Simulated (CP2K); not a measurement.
# MNDO run of CH4ClSi (SMILES [CH2][SiH2]Cl)

Aim: the energy change on altering one bond length of CH4ClSi at MNDO, from 2 runs. 

The results are computed with CP2K 2026.2.

1 further run of the same task is left out (set aside as unsound or not needed).

### 1 The molecule

The species is CH4ClSi (7 atoms), meant as a doublet with charge 0. As SMILES, `[CH2][SiH2]Cl`. Geometry: relaxed at PBE0-D4/def2-TZVP. This is one conformer, not always the lowest.

Bond lengths: C1–Si2 1.832 Å, Si2–Cl3 2.066 Å, C1–H4 1.085 Å, C1–H5 1.086 Å, Si2–H6 1.482 Å, Si2–H7 1.481 Å. Angles: C1–Si2–Cl3 110.1°, C1–Si2–H6 111.0°, C1–Si2–H7 110.9°, Cl3–Si2–H6 106.8°, Cl3–Si2–H7 106.9°, Si2–C1–H4 122.4°, Si2–C1–H5 122.3°, H6–Si2–H7 110.8°, H4–C1–H5 115.2°.

### 2 Energy and gradient at MNDO

Contents of molecule.pdb:

```
HETATM    1 C    MOL A   1      -0.956   0.088  -0.603  1.00  0.00           C
HETATM    2 Si   MOL A   1       0.657   0.049   0.265  1.00  0.00          SI
HETATM    3 Cl   MOL A   1       0.632  -1.390   1.747  1.00  0.00          CL
HETATM    4 H    MOL A   1      -1.161  -0.522  -1.477  1.00  0.00           H
HETATM    5 H    MOL A   1      -1.796   0.672  -0.240  1.00  0.00           H
HETATM    6 H    MOL A   1       0.935   1.344   0.929  1.00  0.00           H
HETATM    7 H    MOL A   1       1.751  -0.310  -0.667  1.00  0.00           H
END
```

Contents of run.inp:

```
&global
   project run
   run_type ENERGY_FORCE
   print_level MEDIUM
&end global

&force_eval
   method QUICKSTEP
   &dft
      multiplicity 2
      uks T
      &qs
         method MNDO
         eps_default 1.0E-10
         &se
            &coulomb
               cutoff [angstrom] 50
               rc_range [angstrom] 0
            &end coulomb
            &exchange
               cutoff [angstrom] 50
               rc_range [angstrom] 0
            &end exchange
         &end se
      &end qs
      ! isolated system
      &poisson
         periodic NONE
         poisson_solver ANALYTIC
      &end poisson
      ! self-consistent field
      &scf
         scf_guess ATOMIC
         eps_scf 1.0E-06
         max_scf 80
         added_mos 4
         &diagonalization
            algorithm STANDARD
         &end diagonalization
         &mixing
            method DIRECT_P_MIXING
            alpha 0.4
         &end mixing
      &end scf
      &print
         &moments
            periodic F
            reference COM
            max_moment 1
         &end moments
         &mo ON
            energies T
            occupation_numbers T
            ndigits 6
            &each
               qs_scf 0
            &end each
            add_last NUMERIC
         &end mo
         &hirshfeld OFF
         &end hirshfeld
      &end print
   &end dft
   ! atoms, cell and kinds
   &subsys
      ! box in angstrom
      &cell
         abc 11.5 10.7 11.2
         periodic NONE
      &end cell
      &topology
         coord_file_name molecule.pdb
         coord_file_format PDB
         conn_file_format OFF
         &center_coordinates
         &end center_coordinates
      &end topology
   &end subsys
   ! extra output
   &print
      &forces ON
      &end forces
   &end print
&end force_eval
```

Started as:

```
$ OMP_NUM_THREADS=1 cp2k.psmp run.inp > run.out
```

Log:

```text
CP2K| version string:                                       CP2K version 2026.2
[...]
 GLOBAL| Method name                                                        CP2K
[...]
 GLOBAL| Run type                                                   ENERGY_FORCE
[...]
                             - Atoms:                                          7
[...]
                             - Spherical basis functions:                     16
[...]
 Number of electrons:                                                         10
[...]
     1 P_Mix/Diag. 0.40E+00    0.0     0.34556347       -19.5537189246 -1.96E+01
[...]
    17 DIIS/Diag.  0.25E-06    0.0     0.00000062       -23.0575331475 -1.81E-11
  *** SCF run converged in    17 steps ***
  Core-core repulsion energy [eV]:                            764.77418201977332
  Core Hamiltonian energy [eV]:                             -1002.35650490578132
  Two-electron integral energy [eV]:                         -779.69012475437160
  Electronic energy [eV]:                                   -1392.20156728296706
  Total energy [eV]:                                         -627.42738526319374
  Atomic reference energy [eV]:                               626.48807587503552
  Heat of formation [kcal/mol]:                               -21.66099079076881
[...]
 SE_DIPOLE| Moment [Debye]          0.31533187      -1.85095416       2.08548355
 SE_DIPOLE| Derivative [a.u.]       0.00000000       0.00000000       0.00000000
 ENERGY| Total FORCE_EVAL ( QS ) energy [hartree]            -23.057533147549748
 FORCES| Atomic forces [hartree/bohr]
 FORCES|   Atom     x               y               z               |f|
 FORCES|      1  3.00124660E-02 -4.03595861E-03  1.97279977E-02   3.61418174E-02
 FORCES|      2  1.98898242E-03  3.54475986E-02 -3.57725554E-02   5.04000399E-02
 FORCES|      3 -9.03520546E-04 -9.76126680E-03  9.62309384E-03   1.37369070E-02
 FORCES|      4 -2.42481809E-05  3.06479533E-03  1.88737289E-03   3.59940756E-03
 FORCES|      5  2.27475040E-03 -1.27302686E-03 -2.62793658E-03   3.70150475E-03
 FORCES|      6 -6.73077683E-03 -3.19628506E-02 -1.59971320E-02   3.63708043E-02
 FORCES|      7 -2.66176532E-02  8.52070891E-03  2.31591596E-02   3.62966750E-02
 FORCES| Sum    -2.77555756E-17 -5.55111512E-17 -1.24900090E-16
 FORCES| Total atomic force                                       1.39470041E-16
[...]
```

Wall time 0.31 s (1 thread of Arm Neoverse V1, shared host).

### 3 The distorted shape at the same level

Contents of molecule.pdb:

```
HETATM    1 C    MOL A   1      -1.040   0.146  -0.566  1.00  0.00           C
HETATM    2 Si   MOL A   1       0.573   0.108   0.301  1.00  0.00          SI
HETATM    3 Cl   MOL A   1       0.547  -1.332   1.784  1.00  0.00          CL
HETATM    4 H    MOL A   1      -1.245  -0.463  -1.440  1.00  0.00           H
HETATM    5 H    MOL A   1      -1.796   0.672  -0.240  1.00  0.00           H
HETATM    6 H    MOL A   1       0.851   1.402   0.965  1.00  0.00           H
HETATM    7 H    MOL A   1       1.667  -0.251  -0.631  1.00  0.00           H
END
```

Contents of molecule.inp:

```
&GLOBAL
    PROJECT_NAME molecule
    RUN_TYPE ENERGY_FORCE
    PRINT_LEVEL MEDIUM
&END GLOBAL

&FORCE_EVAL
    METHOD QUICKSTEP
    &DFT
        MULTIPLICITY 2
        UKS T
        &QS
            METHOD MNDO
            EPS_DEFAULT 1.0E-10
            &SE
                &COULOMB
                    CUTOFF [angstrom] 50
                    RC_RANGE [angstrom] 0
                &END COULOMB
                &EXCHANGE
                    CUTOFF [angstrom] 50
                    RC_RANGE [angstrom] 0
                &END EXCHANGE
            &END SE
        &END QS
        &POISSON
            PERIODIC NONE
            POISSON_SOLVER ANALYTIC
        &END POISSON
        &SCF
            SCF_GUESS ATOMIC
            EPS_SCF 1.0E-06
            MAX_SCF 80
            ADDED_MOS 4
            &DIAGONALIZATION
                ALGORITHM STANDARD
            &END DIAGONALIZATION
            &MIXING
                METHOD DIRECT_P_MIXING
                ALPHA 0.4
            &END MIXING
        &END SCF
        &PRINT
            &MOMENTS
                PERIODIC F
                REFERENCE COM
                MAX_MOMENT 1
            &END MOMENTS
            &MO ON
                ENERGIES T
                OCCUPATION_NUMBERS T
                NDIGITS 6
                &EACH
                    QS_SCF 0
                &END EACH
                ADD_LAST NUMERIC
            &END MO
            &HIRSHFELD OFF
            &END HIRSHFELD
        &END PRINT
    &END DFT
    &SUBSYS
        &CELL
            ABC 11.5 10.7 11.2
            PERIODIC NONE
        &END CELL
        &TOPOLOGY
            COORD_FILE_NAME molecule.pdb
            COORD_FILE_FORMAT PDB
            CONN_FILE_FORMAT OFF
            &CENTER_COORDINATES
            &END CENTER_COORDINATES
        &END TOPOLOGY
    &END SUBSYS
    &PRINT
        &FORCES ON
        &END FORCES
    &END PRINT
&END FORCE_EVAL
```

Started as:

```
$ OMP_NUM_THREADS=1 cp2k.psmp -i molecule.inp -o molecule.out
```

Log:

```text
CP2K| version string:                                       CP2K version 2026.2
[...]
 GLOBAL| Method name                                                        CP2K
[...]
 GLOBAL| Run type                                                   ENERGY_FORCE
[...]
                             - Atoms:                                          7
[...]
                             - Spherical basis functions:                     16
[...]
 Number of electrons:                                                         10
[...]
     1 P_Mix/Diag. 0.40E+00    0.0     0.34770875       -19.4865861328 -1.95E+01
[...]
    17 DIIS/Diag.  0.24E-06    0.0     0.00000047       -23.0483001688 -1.58E-11
  *** SCF run converged in    17 steps ***
  Core-core repulsion energy [eV]:                            769.69276838148596
  Core Hamiltonian energy [eV]:                             -1003.47484048214551
  Two-electron integral energy [eV]:                         -786.78814206473317
  Electronic energy [eV]:                                   -1396.86891151451209
  Total energy [eV]:                                         -627.17614313302602
  Atomic reference energy [eV]:                               626.48807587503552
  Heat of formation [kcal/mol]:                               -15.86720917160950
[...]
 SE_DIPOLE| Moment [Debye]          0.32824039      -1.87090766       2.08783571
 SE_DIPOLE| Derivative [a.u.]       0.00000000       0.00000000       0.00000000
 ENERGY| Total FORCE_EVAL ( QS ) energy [hartree]            -23.048300168752966
 FORCES| Atomic forces [hartree/bohr]
 FORCES|   Atom     x               y               z               |f|
 FORCES|      1  1.05999768E-01 -5.68951168E-02 -1.30761854E-02   1.21012362E-01
 FORCES|      2  4.80630958E-03  3.36812580E-02 -3.53305616E-02   4.90487140E-02
 FORCES|      3 -8.66032973E-04 -9.37328081E-03  9.27800791E-03   1.32170283E-02
 FORCES|      4  2.13504839E-03 -1.87986809E-04 -1.16170423E-03   2.43789405E-03
 FORCES|      5 -7.88020069E-02  5.59460620E-02  3.29471106E-02   1.02104017E-01
 FORCES|      6 -6.77607320E-03 -3.17202295E-02 -1.59069454E-02   3.61264313E-02
 FORCES|      7 -2.64970124E-02  8.54929388E-03  2.32502781E-02   3.62733721E-02
 FORCES| Sum    -8.32667268E-17  2.91433544E-16 -2.84494650E-16
 FORCES| Total atomic force                                       4.15697082E-16
[...]
```

Run time: 0.31 s. Hardware: 1 thread of Arm Neoverse V1, shared host.

### 4 Summary of results

At MNDO:

```
                                                         quantity           value
                                        first shape: total energy    -23.05753 Eh
                                       first shape: dipole moment          2.81 D
                  first shape: HOMO energy (highest over α and β)       -10.55 eV
                   first shape: LUMO energy (lowest over α and β)        -0.10 eV
           first shape: heat of formation at this unrelaxed shape  -21.7 kcal/mol
                            first shape: largest force on an atom      2.592 eV/Å
                                    distorted shape: total energy    -23.04830 Eh
                                   distorted shape: dipole moment          2.82 D
              distorted shape: HOMO energy (highest over α and β)       -10.58 eV
               distorted shape: LUMO energy (lowest over α and β)        -0.12 eV
       distorted shape: heat of formation at this unrelaxed shape  -15.9 kcal/mol
                        distorted shape: largest force on an atom      6.223 eV/Å
energy change with the C1–H5 bond shortened from 1.086 to 0.977 Å        0.251 eV
```

**Reading.** With the C1–H5 bond shortened from 1.086 to 0.977 Å the energy rises by 0.25 eV (5.8 kcal/mol). The first shape isn't relaxed at this level, so the change isn't measured from a minimum. The largest force (first shape) is 2.59 eV/Å: the shape isn't a stationary point for this species at this level.
